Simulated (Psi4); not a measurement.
# PBE/6-31G(d) (spherical functions) run of C4H10S (diethyl sulfide)

What is the vertical ionisation energy of C4H10S (diethyl sulfide) at PBE/6-31G* (spherical functions)? 

The calculation is run with Psi4 1.11.

3 further runs of the same task are left out: 3 set aside as unsound or not needed.

## 1. The molecule

C4H10S: 15 atoms, total charge 0, spin state singlet. SMILES: `CCSCC`. Geometry: relaxed at PBE0-D4/def2-TZVP. This is one conformer, not always the lowest.

Bond lengths: C1–C2 1.515 Å, C2–S3 1.806 Å, S3–C4 1.806 Å, C4–C5 1.515 Å, C1–H6 1.092 Å, C1–H7 1.094 Å, C1–H8 1.092 Å, C2–H9 1.093 Å, C2–H10 1.093 Å, C4–H11 1.093 Å, C4–H12 1.093 Å, C5–H13 1.092 Å, C5–H14 1.092 Å, C5–H15 1.094 Å. Some angles: C1–C2–S3 114.8°, C2–S3–C4 102.2°, S3–C4–C5 114.8°, C1–C2–H9 110.6°, C1–C2–H10 111.2°, S3–C2–H9 103.6°, S3–C2–H10 109.5°, C2–C1–H6 110.9°, C2–C1–H7 110.4°, C2–C1–H8 111.6°.

## 2. Energy and gradient at PBE/6-31G(d) (spherical functions)

Input file c4h10s.json:

```json
{
 "schema_name": "qcschema_input",
 "schema_version": 1,
 "molecule": {
  "schema_name": "qcschema_molecule",
  "schema_version": 2,
  "symbols": ["C", "C", "S", "C", "C", "H", "H", "H", "H", "H", "H", "H", "H", "H", "H"],
  "geometry": [-3.72937451, 0.14588686, -0.42556632, -1.71832797, -1.47606508, -1.66088029, 0.44370769, -2.97990913, 0.51003708, 1.97778736, -0.30254515, 1.96890565, 3.49996176, 1.33414664, 0.17876809, -4.80557353, -0.94354025, 0.95657936, -5.03952163, 0.87853368, -1.8464514, -2.904887, 1.7691616, 0.54688674, -2.58079897, -3.06211221, -2.66432486, -0.65044373, -0.40232269, -3.06513577, 0.58033489, 0.81598374, 2.99937331, 3.20724318, -1.16161465, 3.3892238, 4.9093195, 0.21127138, -0.82543237, 2.29488341, 2.24688436, -1.22662123, 4.47468249, 2.83024282, 1.22000719],
  "molecular_charge": 0,
  "molecular_multiplicity": 1,
  "fix_symmetry": "c1",
  "fix_com": true,
  "fix_orientation": true
 },
 "driver": "gradient",
 "model": {
  "method": "pbe",
  "basis": "6-31G*"
 },
 "keywords": {
  "reference": "rks",
  "puream": true,
  "e_convergence": 1e-09,
  "d_convergence": 1e-08,
  "scf_type": "pk",
  "dft_radial_points": 99,
  "dft_spherical_points": 590
 }
}
```

The run is started by

```sh
$ psi4 --qcschema c4h10s.json -n 1 --memory 1600MB
```

stdout:

```text
[...]
  Running in c1 symmetry.
[...]
  Nuclear repulsion =  240.363205614382622
[...]
  Multiplicity = 1
[...]
  Nalpha       = 25
  Nbeta        = 25
[...]
    Number of basis functions: 94
[...]
   @RKS iter   1:  -555.62719358247000   -3.60029e-03   1.09870e-02 ADIIS/DIIS
[...]
   @RKS iter  12:  -556.20633656408188   -6.93490e-12   4.58065e-09 DIIS
[...]
    Orbital Energies [Eh]
    ---------------------
    Doubly Occupied:
       1A    -88.024563     2A     -9.910926     3A     -9.910889
       4A     -9.880933     5A     -9.880922     6A     -7.650776
       7A     -5.674770     8A     -5.670207     9A     -5.662076
      10A     -0.741270    11A     -0.690111    12A     -0.621614
      13A     -0.566847    14A     -0.502241    15A     -0.420319
      16A     -0.410544    17A     -0.372823    18A     -0.367698
      19A     -0.353070    20A     -0.334084    21A     -0.317838
      22A     -0.309087    23A     -0.290417    24A     -0.256363
      25A     -0.176854
[...]
  @RKS Final Energy:  -556.20633656408188
   => Energetics <=
    Nuclear Repulsion Energy =            240.3632056143826219
    One-Electron Energy =               -1239.0317517148650950
    Two-Electron Energy =                 493.2400431986456510
    DFT Exchange-Correlation Energy =     -50.7778336622451150
    Empirical Dispersion Energy =           0.0000000000000000
    VV10 Nonlocal Energy =                  0.0000000000000000
    Total Energy =                       -556.2063365640818802
[...]
 Multipole Moments:
 ------------------------------------------------------------------------------------
     Multipole            Electronic (a.u.)      Nuclear  (a.u.)        Total (a.u.)
 ------------------------------------------------------------------------------------
 L = 1.  Multiply by 2.5417464519 to convert [e a0] to [Debye]
 Dipole X            :         -6.8674163            6.7648415           -0.1025748
 Dipole Y            :         46.9702629          -46.2875187            0.6827442
 Dipole Z            :         -8.1283809            8.0120608           -0.1163201
 Magnitude           :                                                    0.7001368
[...]
  -Total Gradient:
     Atom            X                  Y                   Z
    ------   -----------------  -----------------  -----------------
       1        0.000700112075    -0.000072554135     0.000538600968
       2        0.002159858038    -0.001344668511     0.001469819643
       3       -0.002346879622     0.015474865160    -0.002654130921
       4       -0.001598834305    -0.002267305446    -0.000913503197
       5       -0.000647313009    -0.000480097030    -0.000436457243
       6        0.004049533064     0.003578930661    -0.004841849701
       7        0.004808877947    -0.002779265873     0.004821441583
       8       -0.002597804529    -0.005911839524    -0.003538713717
       9        0.003257083118     0.005252559032     0.003989281472
      10       -0.003378944833    -0.004131704406     0.005737299641
      11        0.004652966038    -0.004592634422    -0.004220726855
      12       -0.004382480610     0.002497188347    -0.005290102087
[...]
```

It took 29 s on 1 thread of AMD EPYC 9R45 (Zen 5), shared host; peak memory 0.87 GiB.

## 3. The doublet cation: the energy at UPBE/6-31G(d) (spherical functions)

Input file job.py:

```python
import psi4

psi4.set_memory('1600 MB')
psi4.set_num_threads(1)
psi4.set_output_file('c4h10s.out', False)

m = psi4.geometry("""
1 2
C     -3.72937451     0.14588686    -0.42556632
C     -1.71832797    -1.47606508    -1.66088029
S      0.44370769    -2.97990913     0.51003708
C      1.97778736    -0.30254515     1.96890565
C      3.49996176     1.33414664     0.17876809
H     -4.80557353    -0.94354025     0.95657936
H     -5.03952163     0.87853368    -1.84645140
H     -2.90488700     1.76916160     0.54688674
H     -2.58079897    -3.06211221    -2.66432486
H     -0.65044373    -0.40232269    -3.06513577
H      0.58033489     0.81598374     2.99937331
H      3.20724318    -1.16161465     3.38922380
H      4.90931950     0.21127138    -0.82543237
H      2.29488341     2.24688436    -1.22662123
H      4.47468249     2.83024282     1.22000719
units au
symmetry c1
""")

psi4.set_options({
    'basis': '6-31G*',
    'reference': 'uks',
    'puream': True,
    'e_convergence': 1e-09,
    'd_convergence': 1e-08,
    'scf_type': 'pk',
    'dft_radial_points': 99,
    'dft_spherical_points': 590,
    'maxiter': 200,
})

result, w = psi4.energy("PBE", return_wfn=True)
psi4.oeprop(w, "MAYER_INDICES", "MULLIKEN_CHARGES", "WIBERG_LOWDIN_INDICES", title="PBE")
print(f'total energy {result:.8f} hartree = {result * 27.211386:.5f} eV')
```

The run is started by

```sh
$ python job.py
```

c4h10s.out (excerpt; [...] marks lines left out):

```text
[...]
  Running in c1 symmetry.
[...]
  Nuclear repulsion =  240.363205614382622
[...]
  Multiplicity = 2
[...]
  Nalpha       = 25
  Nbeta        = 24
[...]
    Number of basis functions: 94
[...]
   @UKS iter   1:  -555.35480279649710    2.68790e-01   1.08131e-02 ADIIS/DIIS
[...]
   @UKS iter  14:  -555.90601097065257   -3.06954e-12   5.39607e-09 DIIS
[...]
   @S^2 Observed:                7.525614331E-01
[...]
  @UKS Final Energy:  -555.90601097065257
   => Energetics <=
    Nuclear Repulsion Energy =            240.3632056143826219
    One-Electron Energy =               -1227.4659871412966368
    Two-Electron Energy =                 481.6592255449046434
    DFT Exchange-Correlation Energy =     -50.4624549886432163
    Empirical Dispersion Energy =           0.0000000000000000
    VV10 Nonlocal Energy =                  0.0000000000000000
    Total Energy =                       -555.9060109706525736
[...]
 Multipole Moments:
 ------------------------------------------------------------------------------------
     Multipole            Electronic (a.u.)      Nuclear  (a.u.)        Total (a.u.)
 ------------------------------------------------------------------------------------
 L = 1.  Multiply by 2.5417464519 to convert [e a0] to [Debye]
 Dipole X            :          0.9955987           -1.0241502           -0.0285515
 Dipole Y            :         -6.6317709            6.8213404            0.1895695
 Dipole Z            :          1.1292026           -1.1615518           -0.0323492
 Magnitude           :                                                    0.1944178
[...]
  Mulliken Charges: (a.u.)
   Center  Symbol    Alpha    Beta     Spin     Total
       1     C     3.28146  3.24014  0.04132 -0.52160
       2     C     3.26393  3.27832 -0.01439 -0.54224
       3     S     8.12058  7.25036  0.87023  0.62906
       4     C     3.26390  3.27830 -0.01440 -0.54221
       5     C     3.28145  3.24014  0.04131 -0.52159
       6     H     0.38616  0.38586  0.00030  0.22798
       7     H     0.37478  0.36922  0.00556  0.25600
       8     H     0.39442  0.39637 -0.00195  0.20921
       9     H     0.36077  0.36167 -0.00090  0.27757
      10     H     0.37821  0.34324  0.03497  0.27856
      11     H     0.37821  0.34326  0.03495  0.27853
[...]
```

The script printed:

```text
total energy -555.90601097 hartree = -15126.97304 eV
```

Wall time 39 s (1 thread of AMD EPYC 9R45 (Zen 5), shared host); peak memory 0.87 GiB.

## 4. Results

Level: PBE/6-31G* (spherical functions).

| quantity | value |
| --- | --- |
| singlet C4H10S: total energy | -556.20634 Eh |
| singlet C4H10S: dipole moment | 1.78 D |
| singlet C4H10S: HOMO energy | -4.81 eV |
| singlet C4H10S: LUMO energy | 0.73 eV |
| singlet C4H10S: HOMO–LUMO gap | 5.54 eV |
| singlet C4H10S: largest force on an atom | 0.816 eV/Å |
| doublet cation: total energy | -555.90601 Eh |
| doublet cation: HOMO energy (highest over α and β) | -12.79 eV |
| doublet cation: LUMO energy (lowest over α and β) | -11.42 eV |
| doublet cation: ⟨S²⟩ | 0.753 |
| vertical ionisation energy (to the doublet cation) | 8.172 eV |

Removing an electron at fixed nuclei costs 8.17 eV (188 kcal/mol). The largest force (singlet C4H10S) is 0.82 eV/Å: the shape isn't a stationary point for this species at this level. The negative HOMO energy of the first species, 4.81 eV, lies 3.36 eV below that difference.
